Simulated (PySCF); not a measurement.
# AlH4: NMR shifts at several levels of theory

How much do the NMR shifts of AlH4 (`[AlH4-]`) depend on the level of theory, and what does each level cost?

Computed with PySCF 2.14.0, with density-fitted response routines of our own, on a single molecule in the gas phase. Atoms count from 0, in the outputs and in this text.

## 1. The molecule as given

5 atoms, charge -1, multiplicity 1; geometry from: GFN2-xTB.

Bonds of the start (Å): Al0–H1 1.63, Al0–H2 1.63, Al0–H3 1.63, Al0–H4 1.63.

## 2. Optimising the geometry at PBE0-D3(BJ)/def2-SVP

Job settings and geometry (Å):

```
{"job": {"xc": "PBE0", "basis": "def2-SVP", "d3": "d3bj", "grid": 1, "kind": "geom"}, "charge": -1, "multiplicity": 1}
Al     0.003730     0.001710    -0.007050
H      0.615800     1.173530    -0.955490
H     -1.069810     0.648890     1.031490
H      1.208660    -0.705680     0.828820
H     -0.741130    -1.112750    -0.932150
```

The program printed:

```text
step   0  E = -244.63750570  max force = 0.003846
step   1  E = -244.63794369  max force = 0.000120
step   2  E = -244.63794413  max force = 0.000020
optimisation converged
```

It took 1.1 s on 1 thread, shared host.

Step by step:

```csv
step,energy from step 0 (eV),largest force component (eV/Å)
0,0.0000,0.1978
1,-0.0119,0.0062
2,-0.0119,0.0010
```

Close pairs (by a distance rule), those that changed most:

```csv
bond,before (Å),after (Å),change (Å)
Al0–H1,1.627,1.651,+0.024
Al0–H2,1.628,1.651,+0.023
Al0–H3,1.628,1.651,+0.023
Al0–H4,1.629,1.651,+0.022
```

The final coordinates are the input of the step that follows.

```csv
at the end point,value
point group (found at 0.08 Å tolerance),Td
"rotational constants (GHz, main isotopes)","69.021, 69.005, 69.001"
```

## 3. NMR shieldings: PBE0/pcSseg-1

Job settings and geometry (Å):

```
{"job": {"kind": "nmr", "xc": "PBE0", "basis": "pcSseg-1", "pop": false}, "charge": -1, "multiplicity": 1}
Al     0.003496     0.001299    -0.006877
H      0.623103     1.190723    -0.969276
H     -1.084497     0.656757     1.047481
H      1.226709    -0.715016     0.838982
H     -0.751561    -1.128063    -0.944690
```

Method: GIAO PBE0/pcSseg-1 NMR shielding, non-relativistic, gas phase.

The program printed:

```text
coarse grid: 4104 points
cycle   1  E = -244.6837050955  dE = -4.073e-01  |g| = 1.804e-01  |ddm| = 1.673e+00
cycle   2  E = -244.7018870679  dE = -1.818e-02  |g| = 6.741e-02  |ddm| = 5.482e-01
cycle   3  E = -244.7042403322  dE = -2.353e-03  |g| = 1.753e-02  |ddm| = 1.460e-01
cycle   4  E = -244.7043127625  dE = -7.243e-05  |g| = 2.341e-03  |ddm| = 2.280e-02
cycle   5  E = -244.7043132001  dE = -4.376e-07  |g| = 3.396e-04  |ddm| = 2.125e-03
final grid: 33384 points
cycle   6  E = -244.7098355202  dE = -8.512e-07  |g| = 6.860e-04  |ddm| = 2.472e-03
cycle   7  E = -244.7098355455  dE = -2.525e-08  |g| = 3.356e-04  |ddm| = 4.307e-04
cycle   8  E = -244.7098355535  dE = -8.036e-09  |g| = 1.241e-05  |ddm| = 1.634e-04
cycle   9  E = -244.7098355536  dE = -6.577e-11  |g| = 3.569e-06  |ddm| = 2.967e-05
converged SCF energy = -244.7098355536

GIAO shielding tensors (ppm)
atom      isotropic    diamagn.    paramagn.     s11        s22        s33       span
  0 Al     489.282     794.334    -305.052    489.243    489.291    489.312      0.068
  1 H       28.145      29.154      -1.010     26.517     26.517     31.400      4.882
  2 H       28.144      29.154      -1.009     26.517     26.517     31.399      4.882
  3 H       28.144      29.154      -1.010     26.517     26.517     31.399      4.883
  4 H       28.144      29.154      -1.010     26.517     26.517     31.398      4.882
```

Wall time 0.6 s (1 thread, shared host).

The references, computed at this level on geometries of the same kind, shield at (ppm): 1H TMS 31.27, 27Al AlH4- 489.3. Their shielding less the atom's gives the shift. The references are single molecules in the gas phase. Shifts against hydride references such as AlH4− lie on their own scale. This molecule is itself the reference for 27Al, where its shift is zero by definition. Atoms listed in one row are averaged.

```csv
atoms,environment,σ (ppm),δ (ppm)
"H1, H2, H3, H4",hydrogen on an aluminium,28.14,3.12
Al0,aluminium bonded to 4 H,489.3,0.0
```

## 4. NMR shieldings: PBE0/pcSseg-2

Job settings and geometry (Å):

```
{"job": {"kind": "nmr", "xc": "PBE0", "basis": "pcSseg-2", "pop": false}, "charge": -1, "multiplicity": 1}
Al     0.003496     0.001299    -0.006877
H      0.623103     1.190723    -0.969276
H     -1.084497     0.656757     1.047481
H      1.226709    -0.715016     0.838982
H     -0.751561    -1.128063    -0.944690
```

With the program's defaults for keys left out, this is: GIAO PBE0/pcSseg-2 NMR shielding, non-relativistic, gas phase.

The program printed:

```text
coarse grid: 4104 points
cycle   1  E = -244.7045340473  dE = -4.095e-01  |g| = 1.953e-01  |ddm| = 1.464e+00
cycle   2  E = -244.7240592011  dE = -1.953e-02  |g| = 8.033e-02  |ddm| = 5.703e-01
cycle   3  E = -244.7273646862  dE = -3.305e-03  |g| = 2.088e-02  |ddm| = 1.400e-01
cycle   4  E = -244.7274635990  dE = -9.891e-05  |g| = 3.369e-03  |ddm| = 2.286e-02
cycle   5  E = -244.7274645199  dE = -9.210e-07  |g| = 4.898e-04  |ddm| = 4.083e-03
final grid: 33384 points
cycle   6  E = -244.7322285144  dE = -4.539e-06  |g| = 8.485e-04  |ddm| = 4.684e-03
cycle   7  E = -244.7322285443  dE = -2.988e-08  |g| = 4.026e-04  |ddm| = 5.129e-04
cycle   8  E = -244.7322285552  dE = -1.091e-08  |g| = 3.391e-05  |ddm| = 1.779e-04
cycle   9  E = -244.7322285554  dE = -1.758e-10  |g| = 5.568e-06  |ddm| = 4.178e-05
converged SCF energy = -244.7322285554

GIAO shielding tensors (ppm)
atom      isotropic    diamagn.    paramagn.     s11        s22        s33       span
  0 Al     485.231     792.763    -307.532    485.193    485.240    485.261      0.069
  1 H       28.018      28.781      -0.763     26.428     26.428     31.197      4.769
  2 H       28.017      28.780      -0.762     26.428     26.428     31.196      4.769
  3 H       28.018      28.781      -0.763     26.428     26.428     31.197      4.769
  4 H       28.017      28.780      -0.763     26.428     26.428     31.196      4.768
```

Wall time 1.8 s (1 thread, shared host).

In short: δ Al0 0.0, H1 3.23 ppm (means over like atoms).

## 5. Shielding tensors: PBE0/STO-3G

Job settings and geometry (Å):

```
{"job": {"kind": "nmr", "xc": "PBE0", "basis": "STO-3G", "pop": false}, "charge": -1, "multiplicity": 1}
Al     0.003496     0.001299    -0.006877
H      0.623103     1.190723    -0.969276
H     -1.084497     0.656757     1.047481
H      1.226709    -0.715016     0.838982
H     -0.751561    -1.128063    -0.944690
```

Level: GIAO PBE0/STO-3G NMR shielding, non-relativistic, gas phase.

The program printed:

```text
coarse grid: 4104 points
cycle   1  E = -241.6270572022  dE = -4.404e-01  |g| = 8.742e-02  |ddm| = 1.972e+00
cycle   2  E = -241.6293068908  dE = -2.250e-03  |g| = 5.341e-02  |ddm| = 2.327e-01
cycle   3  E = -241.6303417221  dE = -1.035e-03  |g| = 2.467e-03  |ddm| = 8.752e-02
cycle   4  E = -241.6303449954  dE = -3.273e-06  |g| = 1.013e-04  |ddm| = 5.728e-03
final grid: 33384 points
cycle   5  E = -241.6182453228  dE = -3.077e-08  |g| = 4.152e-05  |ddm| = 3.069e-04
cycle   6  E = -241.6182453231  dE = -3.116e-10  |g| = 5.434e-06  |ddm| = 4.225e-05
converged SCF energy = -241.6182453231

GIAO shielding tensors (ppm)
atom      isotropic    diamagn.    paramagn.     s11        s22        s33       span
  0 Al     475.028     784.484    -309.455    474.984    475.049    475.052      0.068
  1 H       33.727      33.992      -0.266     31.918     31.919     37.342      5.424
  2 H       33.727      34.003      -0.276     31.918     31.919     37.342      5.424
  3 H       33.727      33.999      -0.273     31.918     31.919     37.343      5.425
  4 H       33.727      33.997      -0.270     31.918     31.919     37.343      5.425
```

It took 0.2 s on 1 thread, shared host.

Key values: δ Al0 0.0, H1 -1.12 ppm (means over like atoms).

## 6. Nuclear shieldings: PBE0/6-31G

Job settings and geometry (Å):

```
{"job": {"kind": "nmr", "xc": "PBE0", "basis": "6-31G", "pop": false}, "charge": -1, "multiplicity": 1}
Al     0.003496     0.001299    -0.006877
H      0.623103     1.190723    -0.969276
H     -1.084497     0.656757     1.047481
H      1.226709    -0.715016     0.838982
H     -0.751561    -1.128063    -0.944690
```

Level: GIAO PBE0/6-31G NMR shielding, non-relativistic, gas phase.

The program printed:

```text
coarse grid: 4104 points
cycle   1  E = -244.6752114037  dE = -3.957e-01  |g| = 1.627e-01  |ddm| = 1.538e+00
cycle   2  E = -244.6890297499  dE = -1.382e-02  |g| = 3.948e-02  |ddm| = 4.215e-01
cycle   3  E = -244.6899380673  dE = -9.083e-04  |g| = 7.891e-03  |ddm| = 1.055e-01
cycle   4  E = -244.6899697652  dE = -3.170e-05  |g| = 4.996e-04  |ddm| = 1.631e-02
cycle   5  E = -244.6899699116  dE = -1.463e-07  |g| = 3.513e-05  |ddm| = 1.050e-03
final grid: 33384 points
cycle   6  E = -244.6763359669  dE = -1.303e-06  |g| = 6.359e-04  |ddm| = 5.322e-03
cycle   7  E = -244.6763361520  dE = -1.851e-07  |g| = 3.312e-04  |ddm| = 2.123e-03
cycle   8  E = -244.6763362112  dE = -5.927e-08  |g| = 5.396e-06  |ddm| = 6.846e-04
cycle   9  E = -244.6763362113  dE = -3.098e-11  |g| = 1.158e-06  |ddm| = 2.304e-05
converged SCF energy = -244.6763362113

GIAO shielding tensors (ppm)
atom      isotropic    diamagn.    paramagn.     s11        s22        s33       span
  0 Al     542.598     797.965    -255.367    542.565    542.607    542.622      0.057
  1 H       29.402      30.302      -0.900     27.695     27.695     32.817      5.122
  2 H       29.402      30.303      -0.901     27.695     27.695     32.816      5.122
  3 H       29.402      30.303      -0.901     27.694     27.695     32.817      5.122
  4 H       29.401      30.302      -0.901     27.694     27.694     32.816      5.122
```

Wall time 0.5 s (1 thread, shared host).

This run: δ Al0 0.0, H1 3.21 ppm (means over like atoms).

## 7. NMR shieldings: PBE0/6-31G*

Job settings and geometry (Å):

```
{"job": {"kind": "nmr", "xc": "PBE0", "basis": "6-31G*", "pop": false}, "charge": -1, "multiplicity": 1}
Al     0.003496     0.001299    -0.006877
H      0.623103     1.190723    -0.969276
H     -1.084497     0.656757     1.047481
H      1.226709    -0.715016     0.838982
H     -0.751561    -1.128063    -0.944690
```

Level: GIAO PBE0/6-31G* NMR shielding, non-relativistic, gas phase.

The program printed:

```text
coarse grid: 4104 points
cycle   1  E = -244.6896742420  dE = -4.074e-01  |g| = 1.755e-01  |ddm| = 1.503e+00
cycle   2  E = -244.7059695427  dE = -1.630e-02  |g| = 5.621e-02  |ddm| = 4.825e-01
cycle   3  E = -244.7077231957  dE = -1.754e-03  |g| = 1.067e-02  |ddm| = 1.382e-01
cycle   4  E = -244.7077770904  dE = -5.389e-05  |g| = 7.713e-04  |ddm| = 2.074e-02
cycle   5  E = -244.7077773377  dE = -2.472e-07  |g| = 2.232e-05  |ddm| = 1.230e-03
final grid: 33384 points
cycle   6  E = -244.6941412347  dE = -7.328e-07  |g| = 4.718e-04  |ddm| = 3.729e-03
cycle   7  E = -244.6941413241  dE = -8.944e-08  |g| = 2.486e-04  |ddm| = 1.464e-03
cycle   8  E = -244.6941413553  dE = -3.121e-08  |g| = 4.488e-06  |ddm| = 4.940e-04
cycle   9  E = -244.6941413554  dE = -1.700e-11  |g| = 9.109e-07  |ddm| = 1.545e-05
converged SCF energy = -244.6941413554

GIAO shielding tensors (ppm)
atom      isotropic    diamagn.    paramagn.     s11        s22        s33       span
  0 Al     535.766     798.254    -262.488    535.733    535.774    535.791      0.058
  1 H       28.802      30.392      -1.590     27.110     27.110     32.187      5.078
  2 H       28.802      30.394      -1.593     27.109     27.110     32.187      5.077
  3 H       28.802      30.394      -1.592     27.109     27.110     32.187      5.078
  4 H       28.802      30.393      -1.592     27.109     27.109     32.186      5.077
```

It took 0.5 s on 1 thread, shared host.

This run: δ Al0 0.0, H1 3.16 ppm (means over like atoms).

## 8. Nuclear shieldings: PBE0/6-311+G(2d,p)

Job settings and geometry (Å):

```
{"job": {"kind": "nmr", "xc": "PBE0", "basis": "6-311+G(2d,p)", "pop": false}, "charge": -1, "multiplicity": 1}
Al     0.003496     0.001299    -0.006877
H      0.623103     1.190723    -0.969276
H     -1.084497     0.656757     1.047481
H      1.226709    -0.715016     0.838982
H     -0.751561    -1.128063    -0.944690
```

Level: GIAO PBE0/6-311+G(2d,p) NMR shielding, non-relativistic, gas phase.

The program printed:

```text
coarse grid: 4104 points
cycle   1  E = -244.7007681012  dE = -4.098e-01  |g| = 1.983e-01  |ddm| = 1.388e+00
cycle   2  E = -244.7201070802  dE = -1.934e-02  |g| = 7.998e-02  |ddm| = 6.208e-01
cycle   3  E = -244.7234669029  dE = -3.360e-03  |g| = 2.151e-02  |ddm| = 1.703e-01
cycle   4  E = -244.7235759909  dE = -1.091e-04  |g| = 3.029e-03  |ddm| = 2.714e-02
cycle   5  E = -244.7235767432  dE = -7.524e-07  |g| = 4.644e-04  |ddm| = 4.719e-03
final grid: 33384 points
cycle   6  E = -244.7249151270  dE = -1.736e-06  |g| = 2.326e-04  |ddm| = 8.283e-03
cycle   7  E = -244.7249151386  dE = -1.162e-08  |g| = 6.360e-05  |ddm| = 9.363e-04
cycle   8  E = -244.7249151391  dE = -5.050e-10  |g| = 1.108e-05  |ddm| = 9.189e-05
converged SCF energy = -244.7249151391

GIAO shielding tensors (ppm)
atom      isotropic    diamagn.    paramagn.     s11        s22        s33       span
  0 Al     492.478     795.050    -302.572    492.442    492.487    492.507      0.065
  1 H       28.058      29.460      -1.402     26.400     26.401     31.374      4.973
  2 H       28.058      29.461      -1.403     26.400     26.400     31.373      4.973
  3 H       28.058      29.461      -1.403     26.400     26.401     31.374      4.973
  4 H       28.058      29.460      -1.403     26.400     26.401     31.373      4.973
```

Wall time 0.8 s (1 thread, shared host).

This run: δ Al0 0.0, H1 3.45 ppm (means over like atoms).

[end of part 1 of 2]
